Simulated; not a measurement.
Job for the program: R-CCSD(T)/aug-cc-pV(D+d)Z on H2O (SMILES O) with ghost functions, monomers drawn apart or pushed together. Files ending in .json are basis or fitting sets from the Basis Set Exchange.

Input:
```yaml
crystal:
  periodic: [false, false, false]
  atoms:
    - {symbol: O, position_ang: [0.55588435, 0.48663644, 1.37382756]}
    - {symbol: H, position_ang: [1.00482369, -0.30707393, 1.06305605]}
    - {symbol: H, position_ang: [-0.25499551, 0.54365557, 0.85674840]}
basis:
  gaussian:
    orbitals: aug-cc-pV_D+d_Z.json
    ghost_atoms:
      - {symbol: Si, position_ang: [-1.19178531, -1.24377552, 4.94863956]}
      - {symbol: Si, position_ang: [-0.02986855, 0.66828094, 5.66198537]}
      - {symbol: H, position_ang: [-2.25835538, -0.89441280, 3.97695639]}
      - {symbol: H, position_ang: [-1.84278514, -1.93798585, 6.08982997]}
      - {symbol: H, position_ang: [-0.27862173, -2.21859840, 4.30083196]}
      - {symbol: H, position_ang: [-0.57908410, 1.88615824, 5.02385736]}
      - {symbol: H, position_ang: [1.41389135, 0.55113976, 5.35564403]}
      - {symbol: H, position_ang: [-0.17225095, 0.82160647, 7.13376775]}
magnetization: {spin_polarized: false}
correlation: {method: ccsd_t, electrons: outside_noble_gas}
scf: {lower_state_search: off}
```

Problem. Predict the final total energy.

Solution. -76.2741 hartree (reference determinant -76.0411, T1 diagnostic 0.012).

Problem. How many basis functions does it have, and what does it roughly cost on one machine?

Solution. 159 functions; about 20 core-seconds (a rough figure).
